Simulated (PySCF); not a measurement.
Gas-phase reaction: CH3COOH ⇌ CO + CH3OH

Computed with PySCF and rigid-rotor harmonic-oscillator thermochemistry at 1 bar. The comparison is the NASA 1993 polynomial table, which mixes measured and estimated data. † marks an energy on the PBE0/def2-TZVP geometry and frequencies. CCSD(T) freezes the core. All species are closed-shell singlets. CCSD(T) isn't extrapolated to the basis-set limit.

CCSD(T)/def2-TZVPP† gives ΔH°(298 K) = 110.9 kJ.

### Question
What does CCSD(T)/def2-SVP† give, and where does the table lie?

### Answer
CCSD(T)/def2-SVP†: 116.2 kJ. Table: 120.8 kJ.
